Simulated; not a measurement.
Species: fluoroethane, C2H5F, charge 0, multiplicity 1. SMILES: FCC
Geometry: optimised at B3LYP-D3(BJ)/def2-TZVP.

Computed values are from the program. Cores are frozen in the correlated levels unless marked. Open shells are spin-unrestricted. No spin-orbit coupling. No relativistic terms. Basis-set limits of correlation are two-point, X^-3; Hartree-Fock from the larger set (for Q and 5 zeta extrapolated as (X+1)exp(-9√X)).

```
Quantity                                                                                                                                                Value
-------------------------------------  ----------------------------------------------------------------------------------------------------------------------
atomisation energy De                                                                                          719.4 kcal/mol at CCSD(T)/CBS(cc-pVQZ,cc-pV5Z)
vertical triplet-singlet gap                                                                                  9.19 eV at CCSD(T)/CBS(aug-cc-pVTZ,aug-cc-pVQZ)
total energy                                                                                                     -178.8953 Eh at CCSD(T)/CBS(cc-pVQZ,cc-pV5Z)
dipole moment                                                                                                                   1.97 D at CCSD(T)/aug-cc-pVDZ
T1 diagnostic                                                                                                                           0.010 at CCSD/cc-pV5Z
measured enthalpy of formation, 298 K  -65.1 kcal/mol (Active Thermochemical Tables 1.112 (ions: stationary electron), as tabulated in the package chemicals)
measured dipole moment                                                    1.96 D (NIST CCCBDB, as tabulated in the package chemicals; older table, unchecked)
```
